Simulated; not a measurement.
We consider fcc Co (high-temperature phase), described by PBE (plane waves, PAW).

Run with plane-wave cutoff 500 eV, 36×36×36 k mesh, Fermi–Dirac smearing 0.1 eV, spin-polarised start, scalar-relativistic PAW data made under PBE.

Computed at the level's own relaxed cell.

Task: Give the computed equilibrium volume per atom and lattice constant a.

Result: 
- equilibrium volume per atom: 10.92 Å³/atom
- lattice constant a: 3.522 Å

The run finds no gap.

Note: the magnetic order was assumed, not searched for or taken from measurement.

The computed numbers hold no vibrational or temperature effects.

It cost very roughly 2.6 core-minutes of CPU time.
